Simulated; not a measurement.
**Worked example: correlation energy of [AlH$_{2}$···H···SiH$_{2}$], singlet**

Geometry: a point of a hydrogen-transfer path between rigid fragments, not a stationary point.

```xyz
7

Al   -1.9954    0.0293    0.0000
H    -2.7883    1.4027    0.0000
H    -2.7883   -1.3441    0.0000
H     0.2306    0.0293    0.0000
Si    1.9266    0.0293    0.0000
H     2.5388   -0.8450    1.0900
H     2.5388   -0.8450   -1.0900
```

Basis cc-pVDZ. Correlated methods freeze the noble-gas cores, which leaves 12 electrons in 51 orbitals. R marks a restricted (for open shells ROHF) determinant.

Full CI isn't at hand for all of this; RCCSDT(Q) serves as the reference, and is uncertain by about the last step of the cluster series.

Runs differ by some tens of microhartree through their thresholds, so steps under 0.03 kcal/mol mean nothing.

```json
{"level": "RHF", "total energy (hartree)": "-533.599205"}
{"level": "RMP2", "total energy (hartree)": "-533.782666"}
{"level": "RCCSD", "total energy (hartree)": "-533.834469"}
{"level": "RCCSD(T)", "total energy (hartree)": "-533.842592"}
{"level": "RCCSDT", "total energy (hartree)": "-533.844774"}
{"level": "RCCSDT(Q)", "total energy (hartree)": "-533.845442"}
```

**Question.** What is the correlation energy at RCCSDT(Q), and what share of it do RMP2 and RCCSD(T) recover?

**Answer.** E(corr) = -533.845442 − (-533.599205) = -0.246237 hartree = -6.700 eV. RMP2: -0.183461 / -0.246237 = 74.51 %. RCCSD(T): -0.243387 / -0.246237 = 98.84 %.

**Question.** By how many kcal/mol does RCCSD(T) miss RCCSDT(Q) (1 hartree = 627.509 kcal/mol), and which steps make up the rest?

**Answer.** -533.842592 − (-533.845442) = 0.002850 hartree = 1.79 kcal/mol. Steps: RCCSDT − RCCSD(T) = -1.37, RCCSDT(Q) − RCCSDT = -0.42 kcal/mol. With more than one leading determinant such errors change with state and geometry, and needn't cancel in differences.

Run times: 19 timed runs behind this (inputs of 7 atoms) needed 0.84 to 67 s of wall time each (median 5.5 s), on one thread of AMD EPYC 9B14. Among them: CCSD(T)/cc-pVDZ (2 runs), 2.2 to 10 s each; CCSDT(Q)/cc-pVDZ (2 runs), 15 to 67 s each. Launch command: `dft run in.yaml --threads 1 --pin off --events-out ev --progress --plain --max-ram 2393MiB`. This isn't a like-for-like benchmark. The hosts were shared, and the program was a development build.
